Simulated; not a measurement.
Input:

```yaml
crystal:
  periodic: [false, false, false]
  atoms:
    - { symbol: B, position_ang: [0.121937, -0.288307, 0.22728] }
    - { symbol: "N", position_ang: [0.075522, -0.645917, 1.649354] }
    - { symbol: H, position_ang: [-0.791424, -0.802118, 2.153865] }
    - { symbol: H, position_ang: [0.912063, -0.79194, 2.206037] }
    - { symbol: H, position_ang: [1.200021, -0.155915, -0.29518] }
    - { symbol: H, position_ang: [-0.923943, -0.156983, -0.360755] }
    - { symbol: P, position_ang: [-0.390016, 2.744584, 0.732565] }
    - { symbol: H, position_ang: [-1.812739, 2.656363, 0.841555] }
    - { symbol: H, position_ang: [-0.293306, 3.689715, 1.804481] }
    - { symbol: H, position_ang: [-0.188816, 1.608818, 1.567398] }
basis:
  gaussian: { orbitals: def2-SVP }
hamiltonian:
  xc: r2scan
relax:
  f_tol: 0.03
  max_steps: 50
```

Command:

```bash
$ dft run input.yaml --threads 2 --pin off --max-ram 3072MiB --backend cpu --events-out ev --progress --plain --runs-dir out
```

Hardware: 2 threads of AMD EPYC 9R45 96-Core Processor (Zen 5) (shared host).

**Question.** Roughly how long does this run take, and how much memory?

**Answer.** 22 s, with a peak of 0.16 GiB, for 33 ionic steps.
